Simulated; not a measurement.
A run for the program: R-wB97X-V/def2-TZVPPD on CH6Si (SMILES C[SiH3]) with ghost functions. Files ending in .json are basis or fitting sets from the Basis Set Exchange.

Input:
```yaml
crystal:
  periodic: [false, false, false]
  atoms:
    - {symbol: C, position_ang: [0.57270194, 1.01716234, -0.10419243]}
    - {symbol: Si, position_ang: [-0.09874862, -0.69083929, 0.26969909]}
    - {symbol: H, position_ang: [0.46280381, 1.66526233, 0.76649329]}
    - {symbol: H, position_ang: [0.03743732, 1.47086142, -0.94034046]}
    - {symbol: H, position_ang: [1.63129649, 0.96992884, -0.36620816]}
    - {symbol: H, position_ang: [0.62640433, -1.30666247, 1.40877732]}
    - {symbol: H, position_ang: [0.04291789, -1.58702339, -0.90429972]}
    - {symbol: H, position_ang: [-1.53744245, -0.62673196, 0.62850508]}
basis:
  gaussian:
    orbitals: def2-TZVPPD.json
    ghost_atoms:
      - {symbol: Se, position_ang: [-0.76411794, 1.25210993, 3.82344758]}
      - {symbol: H, position_ang: [0.05990656, 0.03882816, 3.72300720]}
      - {symbol: H, position_ang: [-1.83485322, 0.62331269, 3.03647473]}
hamiltonian:
  xc: {name: wB97X-V}
scf: {lower_state_search: off}
```

It printed:

```
WARN dft: RAYON_NUM_THREADS=1 ignored (pool sized by the plan → 1); use --threads N
Functional definition: wB97X-V
these checks for a lower state are left out or cut short: stability, starts, cluster_reference, orbital_swaps, neighbouring_geometries, increment
integrals: 0.33 GiB planned
1362 factors; their error is unknown
integrals: 0.37 GiB planned
394 factors; integrals over basis functions are off by at most 3.7e-5 eV
mean field: 2.12 GiB planned
mean field evaluation 1: about -9009.3879 eV, gradient 3.2e1 eV
mean field evaluation 2: about -9010.4891 eV, gradient 2.3e1 eV
mean field evaluation 4: about -9011.6731 eV, gradient 2.4e-1 eV
mean field evaluation 8: about -9011.6761 eV, gradient 4.7e-2 eV
mean field evaluation 16: about -9011.6761 eV, gradient 2.1e-6 eV
mean field -9011.67610892 eV, -331.1729886695 hartree, gradient 2.1e-6 eV, S^2 0.000000; 0 other end points of the search recorded, 0 dependent functions left out
reference -9011.67610673 eV, -331.1729885890 hartree; 13, 13 occupied and 265, 265 virtual orbitals, 1362 factors
Total energy: -9011.67610673 eV, -331.1729885890 hartree
Checks for a lower state left out: stability, starts, cluster_reference, orbital_swaps, neighbouring_geometries, increment
```

The calculation finished and met its thresholds.

Cost: roughly 12 core-seconds.
